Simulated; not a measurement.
System: spinel ZnGa2O4. Method: LDA (plane waves, PAW).

Settings: plane-wave cutoff 500 eV, 8×8×8 k mesh, gaussian smearing 0.02 eV, scalar-relativistic PAW data made under PBE.

Cell (relaxed at this level):

Space group Fd-3m, origin choice 1 (No. 227); a = 8.2470 Å, b = 8.2470 Å, c = 8.2470 Å, α = 90.00°, β = 90.00°, γ = 90.00°

```csv
atom,site,symmetry,x,y,z
Zn,8a,-43m,0.0000,0.0000,0.0000
Ga,16d,.-3m,0.6250,0.6250,0.6250
O,32e,.3m,0.3861,0.3861,0.3861
```
(The calculation used a cell of 14 atoms; values per cell refer to that cell.)

Question: Estimate the band gap that the calculation returns.

Answer: 
band gap: 2.76 eV (on the SCF k mesh)

Spin–orbit coupling is not included.
